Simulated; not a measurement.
Atom: beryllium atom, Be, net charge 0, singlet state.

Quantity: triplet-singlet gap (E(triplet) - E(singlet); each state is the SCF solution reached for its spin; for the singlet the Hartree-Fock reference is unstable and T1 is 0.021), in kcal/mol. Valence correlation only, unless marked. UHF or UKS for open shells. Spin-orbit coupling is left out. Non-relativistic. Basis-set limits of correlation are two-point, X^-3; Hartree-Fock from the larger set.

```json
[
 {"level": "HF/def2-TZVPPD", "program": "unnamed code", "triplet-singlet gap (kcal/mol)": "37.7"},
 {"level": "HF/def2-QZVPPD", "program": "unnamed code", "triplet-singlet gap (kcal/mol)": "37.3"},
 {"level": "SVWN5/def2-TZVPD", "program": "unnamed code", "triplet-singlet gap (kcal/mol)": "55.8"},
 {"level": "PBE/def2-TZVPD", "program": "unnamed code", "triplet-singlet gap (kcal/mol)": "53.4"},
 {"level": "r2SCAN/def2-TZVPD", "program": "unnamed code", "triplet-singlet gap (kcal/mol)": "49.5"},
 {"level": "PBE0/def2-TZVPD", "program": "unnamed code", "triplet-singlet gap (kcal/mol)": "52.9"},
 {"level": "CAM-B3LYP/def2-TZVPD", "program": "unnamed code", "triplet-singlet gap (kcal/mol)": "57.5"}
]
```

Q: What does CCSD(T)/CBS(def2-TZVPPD,def2-QZVPPD) give?

A: 62.7 kcal/mol, so CAM-B3LYP/def2-TZVPD differs from it by -5.2 kcal/mol.
